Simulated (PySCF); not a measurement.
## Worked example for 2-methoxyethanol: ionisation energy to the radical cation

Structure: `COCCO` (C3H8O2).

These are calculated values, ωB97X-D3(BJ)/ma-def2-TZVP in PySCF (grid level 2) at geometries from PBE0-D3(BJ)/def2-SVP. ωB97X-D3(BJ) is ωB97X-V with D3(BJ) in place of VV10. Zero-point energies come from unscaled PBE0-D3(BJ)/def2-SVP harmonic frequencies.

```jsonl
{"state": "parent", "structure": "parent", "E / Eh": "-269.761362"}
{"state": "radical cation", "structure": "parent", "E / Eh": "-269.382193"}
{"state": "radical cation", "structure": "radical cation", "E / Eh": "-269.415796"}
{"state": "parent", "structure": "radical cation", "E / Eh": "-269.727491"}
```

Zero-point energy of the radical cation less that of the parent: -0.056 eV. 1 Eh = 27.2114 eV.

**Question.** Work out the vertical and adiabatic ionisation energy.

**Answer.** Vertical: (-269.382193) − (-269.761362) = 0.379169 Eh = 10.32 eV. Adiabatic: 0.345566 Eh = 9.403 eV, and 9.35 eV with zero-point energy.

**Question.** And the inner reorganisation energy of self-exchange?

**Answer.** The radical cation relaxes by 914.4 meV and the parent by 921.7 meV, so λ = 1836 meV.

Timing: 5 timed runs behind this (inputs of 13 atoms) needed 9.8 s to 12 min of wall time each (median 22 s), on one thread of Arm Neoverse V1. The hosts were shared with other jobs.
